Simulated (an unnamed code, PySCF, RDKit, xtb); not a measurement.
**H4N2O2: a search for the lowest isomer**

Task: start from the formula H4N2O2, draw up candidate structures, narrow them down in stages, and characterise the one that lies lowest at 298.15 K.

Plan: many cheap relaxations first (GFN2-xTB), then density-functional screening, relaxation at PBE0-D3(BJ)/def2-SVP, vibrations and a final energy. The numbers are computed, not measured.

4 further runs of the same task are left out: 4 set aside as unsound or not needed.

## Step 1: Candidates

All bonding patterns within simple valence rules are listed by program: one Lewis structure each, at most two rings and one unusual centre or charged pair. O–O, O–halogen and N–halogen bonds and N–N–N chains are not drawn. That gives 8 candidates.

| label | SMILES | spin |
| --- | --- | --- |
| c058 | N[N@H+]([O-])O | singlet |
| c063 | NN(O)O | singlet |
| c128 | [O-][NH2+]NO | singlet |
| c408 | [NH-][NH+](O)O | singlet |
| c418 | NONO | singlet |
| c553 | O[N-][NH2+]O | singlet |
| c735 | ONNO | singlet |
| c799 | NO[NH2+][O-] | singlet |

Candidates are built by distance geometry, with a force field where one applies, in up to four conformers (letters a to d).

## Step 2: First filter: tight binding

All 13 starts are relaxed the same way. One of them, c553a (enumerated, embedded by distance geometry and MMFF94), in full:

The input, start.xyz:

```xyz
8
c553a
N      0.828985    -0.289791     1.833787
N      0.407249    -1.633775     1.409340
O      1.546675     0.213966     0.809541
O      0.190552    -1.529390    -0.036595
H      1.917434     0.993976     1.233302
H      1.163836    -2.248910     1.614153
H     -0.471623    -1.954960     1.889687
H      0.713278    -0.717117    -0.168895
```

Started as:

```bash
$ xtb start.xyz --gfn 2 --opt
```

The log of the run (excerpt; [...] marks lines left out):

```text
* xtb version 6.7.1
[...]
          :  # basis functions                  20          :
[...]
          :  # electrons                        26          :
[...]
          :  Hamiltonian                  GFN2-xTB          :
[...]
          :  net charge                          0          :
          :  unpaired electrons                  0          :
[...]
   *** convergence criteria satisfied after 10 iterations ***
[...]
   *** GEOMETRY OPTIMIZATION CONVERGED AFTER 32 ITERATIONS ***
[...]
   *** convergence criteria satisfied after 3 iterations ***
[...]
         ::                     SUMMARY                     ::
         :::::::::::::::::::::::::::::::::::::::::::::::::::::
         :: total energy             -15.842129396169 Eh    ::
         :: gradient norm              0.000783661542 Eh/a0 ::
         :: HOMO-LUMO gap              2.966925215817 eV    ::
         ::.................................................::
         :: SCC energy               -15.934023839312 Eh    ::
         :: -> isotropic ES            0.074338169758 Eh    ::
         :: -> anisotropic ES         -0.007617479919 Eh    ::
         :: -> anisotropic XC          0.009091052072 Eh    ::
         :: -> dispersion             -0.002597266045 Eh    ::
         :: repulsion energy           0.091894443143 Eh    ::
         :: add. restraining           0.000000000000 Eh    ::
         :: total charge               0.000000000000 e     ::
         :::::::::::::::::::::::::::::::::::::::::::::::::::::
[...]
        13        2.0000           -0.3739493             -10.1757 (HOMO)
        14                         -0.2649168              -7.2088 (LUMO)
[...]
          | TOTAL ENERGY              -15.842129396169 Eh   |
          | GRADIENT NORM               0.000783661542 Eh/α |
          | HOMO-LUMO GAP               2.966925215817 eV   |
           -------------------------------------------------
[...]
```

## Step 3: Distinct minima at GFN2-xTB

13 of the 13 relaxations converged; 1 ended on a minimum already found. 12 distinct structures remain:

| label | start | SMILES after | spin | energy (kcal/mol) | note |
| --- | --- | --- | --- | --- | --- |
| c063a | drawn | NN(O)O | singlet | 0.0 |  |
| c735b | drawn | ONNO | singlet | 5.8 |  |
| c735c | drawn | ONNO | singlet | 6.6 |  |
| c058a | drawn | N[N@H+]([O-])O | singlet | 20.0 |  |
| c418b | drawn | NONO | singlet | 21.7 |  |
| c418a | drawn | NONO | singlet | 23.5 |  |
| c408a | drawn | [NH][NH][OH].[OH] ‡ | singlet | 31.2 | loosely bound |
| c553a | drawn | [NH2][N][OH].[OH] ‡ | singlet | 32.0 | fell apart |
| c128a | drawn | [O-][NH2+]NO | singlet | 36.6 |  |
| c128b | drawn | [O-][NH2+]NO | singlet | 40.1 |  |
| c799a | drawn | N[O-].[NH2+]=O | singlet | 40.4 | fell apart |
| c799b | drawn | [NH2][O].[NH2][O] ‡ | singlet | 51.2 | loosely bound |

‡ marks the bonded skeleton alone, with all bonds drawn single: no Lewis structure was assigned that passes a check against the bond lengths.

## Step 4: Screening with a density functional

A choice of the minima (the low ones first, few conformers of a pattern, up to a cap) and the lowest that fell apart get a single point at r2SCAN-D4/def2-SVP on the tight-binding geometry, and one at HF/STO-3G for comparison. The lowest singlets are also tried as triplets at the same geometry (label ending in t). The first, c063a:

The input, input.yaml:

```yaml
crystal:
  periodic: [false, false, false]
  atoms:
    - symbol: N
      position_ang: [-0.565407, -1.645394, 0.980937]
    - symbol: N
      position_ang: [-0.324836, -1.557220, -0.375261]
    - symbol: O
      position_ang: [0.719284, -0.675713, -0.697912]
    - symbol: O
      position_ang: [-1.494561, -1.034225, -0.973347]
    - symbol: H
      position_ang: [-0.658105, -0.743658, 1.453564]
    - symbol: H
      position_ang: [0.159519, -2.205554, 1.409337]
    - symbol: H
      position_ang: [0.468943, 0.241885, -0.484791]
    - symbol: H
      position_ang: [-1.766950, -1.680664, -1.634488]
basis:
  gaussian:
    orbitals: def2-SVP
hamiltonian:
  xc: {name: r2SCAN}
  dispersion: d4
scf:
  lower_state_search: off
```

Started as:

```bash
$ dft run input.yaml --threads 1 --pin off --max-ram 2610MiB --events-out events.jsonl --progress --plain --runs-dir runs
```

The log of the run (excerpt; [...] marks lines left out):

```text
Warning: RAYON_NUM_THREADS=1 ignored (pool sized by the plan → 1); use --threads N
Functional definition: r2SCAN
  name "r2SCAN"
[...]
862 factors; their error is unknown
[...]
mean field -7126.17993814 eV, -261.8822824285 hartree, gradient 7.0e-6 eV, S^2 0.000000; 0 other end points of the search recorded, 0 dependent functions left out
reference -7126.17994564 eV, -261.8822827039 hartree; 17, 17 occupied and 59, 59 virtual orbitals, 862 factors
Total energy: -7126.20360905 eV, -261.8831523181 hartree
Checks for a lower state left out: stability, starts, cluster_reference, orbital_swaps, neighbouring_geometries, increment
```

Wall time 1.4 s (1 thread of Arm Neoverse V2, shared host).

Relative energies in kcal/mol, each column from its lowest structure that stays in one piece:

| label | SMILES | spin | GFN2-xTB | HF/STO-3G | r2SCAN-D4/def2-SVP |
| --- | --- | --- | --- | --- | --- |
| c063a | NN(O)O | singlet | 0.0 | 0.0 | 0.0 |
| c735b | ONNO | singlet | 5.8 | 11.6 | 2.6 |
| c735c | ONNO | singlet | 6.6 | 3.7 | 3.6 |
| c058a | N[N@H+]([O-])O | singlet | 20.0 | 74.7 | 10.8 |
| c418b | NONO | singlet | 21.7 | 3.1 | 18.0 |
| c418a | NONO | singlet | 23.5 | 2.0 | 20.2 |
| c128a | [O-][NH2+]NO | singlet | 36.6 | 67.1 | 21.5 |
| c408a | [NH][NH][OH].[OH] ‡ | singlet | 31.2 | 116.6 | 22.8 |
| c553a | [NH2][N][OH].[OH] ‡ | singlet | 32.0 | 114.4 | 25.8 |
| c735bt | ONNO | triplet | – | – | 141.6 |
| c063at | NN(O)O | triplet | – | – | 156.0 |

‡ marks the bonded skeleton alone, with all bonds drawn single: no Lewis structure was assigned that passes a check against the bond lengths.

## Step 5: A second chance for lost patterns

Some ordinary bonding patterns rearranged or fell apart under GFN2-xTB. Their starts are relaxed at r2SCAN-D4/def2-SVP instead (label ending in r). The first, c408ar:

The input, input.yaml:

```yaml
crystal:
  periodic: [false, false, false]
  atoms:
    - {symbol: N, position_ang: [-0.853362, -0.430874, 0.708498]}
    - {symbol: "N", position_ang: [-0.388486, -1.620310, 0.087241]}
    - {symbol: O, position_ang: [0.977756, -1.405580, -0.349834]}
    - {symbol: O, position_ang: [-1.179720, -1.926540, -1.031838]}
    - {symbol: H, position_ang: [-0.829504, 0.405574, 0.089180]}
    - {symbol: H, position_ang: [-0.408421, -2.404689, 0.742002]}
    - {symbol: H, position_ang: [1.181661, -0.598961, 0.213452]}
    - {symbol: H, position_ang: [-1.961240, -1.308775, -0.872359]}
basis:
  gaussian:
    orbitals: def2-SVP
hamiltonian:
  xc: r2scan
  dispersion: d4
scf:
  lower_state_search: off
relax:
  f_tol: 0.01
```

Started as:

```bash
$ dft run input.yaml --threads 1 --pin off --max-ram 2610MiB --events-out events.jsonl --progress --plain --runs-dir runs
```

The log of the run (excerpt; [...] marks lines left out):

```text
Warning: RAYON_NUM_THREADS=1 ignored (pool sized by the plan → 1); use --threads N
[...]
[... 2 set-up lines as earlier in the session ...]
[...]
862 factors; their error is unknown
[...]
mean field -7124.29551667 eV, -261.8130312166 hartree, gradient 1.2e-6 eV, S^2 0.000000; 0 other end points of the search recorded, 0 dependent functions left out
[...]
reference -7124.29552356 eV, -261.8130314699 hartree; 17, 17 occupied and 59, 59 virtual orbitals, 862 factors
[...]
Atom 4 at    -0.853801     0.387742     0.145947 Å, force    -0.000060    -0.000234     0.000111 eV/Å
Atom 5 at    -0.435612    -2.274593     0.716191 Å, force     0.000120    -0.000554     0.000072 eV/Å
Atom 6 at     1.380789    -0.797873     0.239221 Å, force    -0.000185     0.000145     0.000320 eV/Å
Atom 7 at    -2.042258    -1.581897    -0.910543 Å, force    -0.000118     0.000165     0.000276 eV/Å
Dipole moment:    -0.076298    -0.004722     0.230456 e Å
Checks for a lower state left out: stability, starts, cluster_reference, orbital_swaps, neighbouring_geometries, increment
```

It took 23 s on 1 thread of Arm Neoverse V2, shared host.

Energies at r2SCAN-D4/def2-SVP after that relaxation, from the lowest structure of the screen (which was not relaxed at this level):

| label | SMILES | spin | energy (kcal/mol) |
| --- | --- | --- | --- |
| c408ar | [NH-][NH+](O)O | singlet | 24.4 |

## Step 6: Relaxing the best candidates

5 candidates are relaxed at PBE0-D3(BJ)/def2-SVP (chosen among the lowest in one piece). The first, c063a:

The input, input.yaml:

```yaml
crystal:
  periodic: [false, false, false]
  atoms:
    - {symbol: "N", position_ang: [-0.565407, -1.645394, 0.980937]}
    - {symbol: "N", position_ang: [-0.324836, -1.557220, -0.375261]}
    - {symbol: O, position_ang: [0.719284, -0.675713, -0.697912]}
    - {symbol: O, position_ang: [-1.494561, -1.034225, -0.973347]}
    - {symbol: H, position_ang: [-0.658105, -0.743658, 1.453564]}
    - {symbol: H, position_ang: [0.159519, -2.205554, 1.409337]}
    - {symbol: H, position_ang: [0.468943, 0.241885, -0.484791]}
    - {symbol: H, position_ang: [-1.766950, -1.680664, -1.634488]}
basis:
  gaussian:
    orbitals: def2-SVP
hamiltonian:
  xc: {name: PBE0}
  dispersion: d3bj
scf:
  lower_state_search: "off"
relax:
  f_tol: 0.003
```

Started as:

```bash
$ dft run input.yaml --threads 1 --pin off --max-ram 2610MiB --events-out events.jsonl --progress --plain --runs-dir runs
```

The log of the run:

```text
Warning: RAYON_NUM_THREADS=1 ignored (pool sized by the plan → 1); use --threads N
The last accepted step is kept in runs//last_step.txt (removed where the run ends without a failure and the disk answers)
Functional definition: PBE0
  name "PBE0"
  parameter a = 0.25
  parameter kappa = 0.804
  parameter beta = 0.06672455060314922
  exchange = (1 - a)*pbe_x(kappa = kappa, mu = beta*pi^2/3) + a*exact_x
  correlation = pbe_c(beta = beta)
these checks for a lower state are left out or cut short: stability, starts, cluster_reference, orbital_swaps, neighbouring_geometries, increment
829 factors; integrals over basis functions are off by at most 2.8e-4 eV
mean field evaluation 1: about -7116.9392 eV, gradient 5.5e1 eV
mean field evaluation 2: about -7114.4088 eV, gradient 6.7e1 eV
mean field evaluation 4: about -7122.2253 eV, gradient 2.6e0 eV
mean field evaluation 8: about -7122.2936 eV, gradient 2.0e-1 eV
mean field evaluation 16: about -7122.2937 eV, gradient 1.1e-5 eV
mean field -7122.29370423 eV, -261.7394659664 hartree, gradient 1.8e-6 eV, S^2 0.000000; 0 other end points of the search recorded, 0 dependent functions left out
the calculation of the forces begins
reference -7122.29372379 eV, -261.7394666853 hartree; 17, 17 occupied and 59, 59 virtual orbitals, 829 factors
relax step   1: F+E_penalty+E_count = -7122.38016903 eV  Δ(F+E_penalty+E_count) = +0.000e0 eV  max|allowed force component| = 6.102e-1 eV/Å  Δτ_max = 0.0000 Å  (15 SCF iters, accepted)
these checks for a lower state are left out or cut short: stability, starts, cluster_reference, orbital_swaps, neighbouring_geometries, increment
829 factors; integrals over basis functions are off by at most 2.9e-4 eV
mean field -7122.34618021 eV, -261.7413944233 hartree, gradient 1.6e-6 eV, S^2 0.000000; 0 other end points of the search recorded, 0 dependent functions left out
the calculation of the forces begins
reference -7122.34619960 eV, -261.7413951358 hartree; 17, 17 occupied and 59, 59 virtual orbitals, 829 factors
relax step   2: F+E_penalty+E_count = -7122.43334743 eV  Δ(F+E_penalty+E_count) = -5.318e-2 eV  max|allowed force component| = 5.181e-1 eV/Å  Δτ_max = 0.0766 Å  (19 SCF iters, accepted)
these checks for a lower state are left out or cut short: stability, starts, cluster_reference, orbital_swaps, neighbouring_geometries, increment
829 factors; integrals over basis functions are off by at most 3.0e-4 eV
mean field evaluation 32: about -7122.3605 eV, gradient 1.4e-6 eV
mean field -7122.36047591 eV, -261.7419197805 hartree, gradient 1.4e-6 eV, S^2 0.000000; 0 other end points of the search recorded, 0 dependent functions left out
the calculation of the forces begins
reference -7122.36049526 eV, -261.7419204914 hartree; 17, 17 occupied and 59, 59 virtual orbitals, 829 factors
relax step   3: F+E_penalty+E_count = -7122.44791925 eV  Δ(F+E_penalty+E_count) = -1.457e-2 eV  max|allowed force component| = 2.190e-1 eV/Å  Δτ_max = 0.0427 Å  (20 SCF iters, accepted)
[... from here on, the SCF cycles and remarks between the steps are left out ...]
relax step   4: F+E_penalty+E_count = -7122.45238141 eV  Δ(F+E_penalty+E_count) = -4.462e-3 eV  max|allowed force component| = 1.690e-1 eV/Å  Δτ_max = 0.0328 Å  (20 SCF iters, accepted)
relax step   5: F+E_penalty+E_count = -7122.45612687 eV  Δ(F+E_penalty+E_count) = -3.745e-3 eV  max|allowed force component| = 2.001e-1 eV/Å  Δτ_max = 0.0626 Å  (19 SCF iters, accepted)
relax step   6: F+E_penalty+E_count = -7122.45913217 eV  Δ(F+E_penalty+E_count) = -3.005e-3 eV  max|allowed force component| = 4.269e-2 eV/Å  Δτ_max = 0.0532 Å  (19 SCF iters, accepted)
relax step   7: F+E_penalty+E_count = -7122.45947165 eV  Δ(F+E_penalty+E_count) = -3.395e-4 eV  max|allowed force component| = 8.699e-2 eV/Å  Δτ_max = 0.0376 Å  (20 SCF iters, accepted)
relax step   8: F+E_penalty+E_count = -7122.45985567 eV  Δ(F+E_penalty+E_count) = -3.840e-4 eV  max|allowed force component| = 4.602e-2 eV/Å  Δτ_max = 0.0060 Å  (14 SCF iters, accepted)
relax step   9: F+E_penalty+E_count = -7122.45991158 eV  Δ(F+E_penalty+E_count) = -5.591e-5 eV  max|allowed force component| = 1.516e-2 eV/Å  Δτ_max = 0.0038 Å  (13 SCF iters, accepted)
relax step  10: F+E_penalty+E_count = -7122.45992961 eV  Δ(F+E_penalty+E_count) = -1.803e-5 eV  max|allowed force component| = 1.172e-2 eV/Å  Δτ_max = 0.0030 Å  (14 SCF iters, accepted)
these checks for a lower state are left out or cut short: stability, starts, cluster_reference, orbital_swaps, neighbouring_geometries, increment
829 factors; integrals over basis functions are off by at most 3.0e-4 eV
mean field -7122.37230137 eV, -261.7423543579 hartree, gradient 8.2e-7 eV, S^2 0.000000; 0 other end points of the search recorded, 0 dependent functions left out
the calculation of the forces begins
reference -7122.37232057 eV, -261.7423550635 hartree; 17, 17 occupied and 59, 59 virtual orbitals, 829 factors
relax step  11: F+E_penalty+E_count = -7122.45993612 eV  Δ(F+E_penalty+E_count) = -6.513e-6 eV  max|allowed force component| = 2.262e-3 eV/Å  Δτ_max = 0.0011 Å  (13 SCF iters, accepted)
Total energy: -7122.45995533 eV, -261.7455755815 hartree
Atom 0 at    -0.568808    -1.665798     1.012612 Å, force    -0.001183     0.001765    -0.002262 eV/Å
Atom 1 at    -0.365887    -1.629449    -0.354284 Å, force     0.000651    -0.000800    -0.000948 eV/Å
Atom 2 at     0.671429    -0.755034    -0.694172 Å, force    -0.000052    -0.000986     0.001106 eV/Å
Atom 3 at    -1.526139    -1.067008    -0.874491 Å, force    -0.000338     0.000161     0.001821 eV/Å
Atom 4 at    -0.639373    -0.712611     1.392913 Å, force     0.000373     0.000177     0.001014 eV/Å
Atom 5 at     0.248648    -2.115101     1.417190 Å, force     0.000629    -0.000602     0.000125 eV/Å
Atom 6 at     0.337631     0.138786    -0.487358 Å, force    -0.000373     0.000801    -0.000192 eV/Å
Atom 7 at    -1.619614    -1.494327    -1.734372 Å, force     0.000292    -0.000516    -0.000664 eV/Å
Dipole moment:     0.025009     0.244498     0.072091 e Å
Checks for a lower state left out: stability, starts, cluster_reference, orbital_swaps, neighbouring_geometries, increment
```

Run time: 15 s. Hardware: 1 thread of Arm Neoverse V2, shared host.

Energy change by step (eV): 0.0000, -0.0532, -0.0678, -0.0722, -0.0760, -0.0790, -0.0793, -0.0797, -0.0797, -0.0798, -0.0798.

After the run. Bond lengths: N1–N2 1.382 Å, N2–O3 1.399 Å, N2–O4 1.390 Å, N1–H5 1.029 Å, N1–H6 1.017 Å, O3–H7 0.976 Å, O4–H8 0.965 Å. Angles: N1–N2–O3 111.4°, N1–N2–O4 105.0°, O3–N2–O4 106.0°, N2–N1–H5 110.6°, N2–N1–H6 106.7°, N2–O3–H7 105.5°, N2–O4–H8 103.6°, H5–N1–H6 108.5°.

## Step 7: After refinement

| label | spin | r2SCAN-D4/def2-SVP (kcal/mol) | PBE0-D3(BJ)/def2-SVP, relaxed (kcal/mol) | time |
| --- | --- | --- | --- | --- |
| c063a | singlet | 0.0 | 0.0 | 15 s |
| c735b | singlet | 2.6 | 2.4 | 9.9 s |
| c735c | singlet | 3.6 | 3.8 | 12 s |
| c058a | singlet | 10.8 | 10.4 | 23 s |
| c418b | singlet | 18.0 | 18.5 | 12 s |

c063a: Bond lengths: N1–N2 1.382 Å, N2–O3 1.399 Å, N2–O4 1.390 Å, N1–H5 1.029 Å, N1–H6 1.017 Å, O3–H7 0.976 Å, O4–H8 0.965 Å. Angles: N1–N2–O3 111.4°, N1–N2–O4 105.0°, O3–N2–O4 106.0°, N2–N1–H5 110.6°, N2–N1–H6 106.7°, N2–O3–H7 105.5°, N2–O4–H8 103.6°, H5–N1–H6 108.5°.

c735b: Bond lengths: N1–N2 1.360 Å, N1–O3 1.435 Å, N2–O4 1.398 Å, O3–H5 0.964 Å, N1–H6 1.021 Å, N2–H7 1.022 Å, O4–H8 0.973 Å. Angles: N1–N2–O4 112.9°, N2–N1–O3 110.6°, N1–N2–H7 108.1°, O4–N2–H7 108.1°, N2–N1–H6 106.9°, O3–N1–H6 103.0°, N1–O3–H5 103.2°, N2–O4–H8 104.9°.

c735c: Bond lengths: N1–N2 1.374 Å, N1–O3 1.404 Å, N2–O4 1.413 Å, O3–H5 0.964 Å, N1–H6 1.025 Å, N2–H7 1.019 Å, O4–H8 0.964 Å. Angles: N1–N2–O4 111.8°, N2–N1–O3 109.3°, N1–N2–H7 106.4°, O4–N2–H7 104.2°, N2–N1–H6 109.3°, O3–N1–H6 102.6°, N1–O3–H5 103.4°, N2–O4–H8 103.3°.

c058a: Bond lengths: N1–N2 1.456 Å, N2–O3 1.252 Å, N2–O4 1.469 Å, N1–H5 1.022 Å, N1–H6 1.023 Å, N2–H7 1.039 Å, O4–H8 0.972 Å. Angles: N1–N2–O3 117.5°, N1–N2–O4 102.5°, O3–N2–O4 113.4°, N1–N2–H7 104.6°, O3–N2–H7 115.6°, O4–N2–H7 101.3°, N2–N1–H5 102.9°, N2–N1–H6 102.2°, N2–O4–H8 97.8°, H5–N1–H6 105.7°.

## Step 8: Are they minima? Harmonic frequencies

The lowest few in one piece go on as finalists (c058a, c418b drop out). Harmonic vibrations at PBE0-D3(BJ)/def2-SVP test each finalist and give the zero-point energy and the thermal terms. The first, c063a:

The input, input.yaml:

```yaml
crystal:
  periodic: [false, false, false]
  atoms:
    - {symbol: "N", position_ang: [-0.568808, -1.665798, 1.012612]}
    - {symbol: N, position_ang: [-0.365887, -1.629449, -0.354284]}
    - {symbol: O, position_ang: [0.671429, -0.755034, -0.694172]}
    - {symbol: O, position_ang: [-1.526139, -1.067008, -0.874491]}
    - {symbol: H, position_ang: [-0.639373, -0.712611, 1.392913]}
    - {symbol: H, position_ang: [0.248648, -2.115101, 1.417190]}
    - {symbol: H, position_ang: [0.337631, 0.138786, -0.487358]}
    - {symbol: H, position_ang: [-1.619614, -1.494327, -1.734372]}
basis:
  gaussian:
    orbitals: def2-SVP
hamiltonian:
  xc: pbe0
  dispersion: d3bj
scf:
  lower_state_search: off
phonons: {}
```

Started as:

```bash
$ dft run input.yaml --threads 1 --pin off --max-ram 2610MiB --events-out events.jsonl --progress --plain --runs-dir runs
```

The log of the run (excerpt; [...] marks lines left out):

```text
Warning: RAYON_NUM_THREADS=1 ignored (pool sized by the plan → 1); use --threads N
[... 2 set-up lines as earlier in the session ...]
[...]
830 factors; integrals over basis functions are off by at most 2.7e-4 eV
[...]
mean field -7122.37228915 eV, -261.7423539091 hartree, gradient 1.9e-6 eV, S^2 0.000000; 0 other end points of the search recorded, 0 dependent functions left out
[...]
Atom 6 at     0.337631     0.138786    -0.487358 Å, force    -0.000320     0.000811    -0.000219 eV/Å
Atom 7 at    -1.619614    -1.494327    -1.734372 Å, force     0.000329    -0.000508    -0.000667 eV/Å
Dipole moment:     0.025008     0.244499     0.072092 e Å
Vibrations: 241.20 275.14 393.80 526.93 579.30 618.41 885.83 922.63 975.83 1178.59 1310.04 1390.24 1460.74 1637.52 3410.00 3628.13 3657.73 3865.74 cm⁻¹, zero-point energy 1.671171 eV
Checks for a lower state left out: stability, starts, cluster_reference, orbital_swaps, neighbouring_geometries, increment
```

Wall time 59 s (1 thread of Arm Neoverse V2, shared host).

## Step 9: Zero-point energy and free-energy terms

At 298.15 K and 1 atm, ideal gas, rigid rotor and harmonic oscillator:

| label | SMILES | spin | point group | lowest mode (cm⁻¹) | zero-point (kcal/mol) | G − E (kcal/mol) |
| --- | --- | --- | --- | --- | --- | --- |
| c063a | NN(O)O | singlet | C1 | 241 | 38.5 | 21.3 |
| c735b | ONNO | singlet | C1 | 252 | 39.7 | 22.7 |
| c735c | ONNO | singlet | C1 | 182 | 39.5 | 22.2 |

Chiral structures get −RT ln 2 for their mirror image.

[end of part 1 of 2]
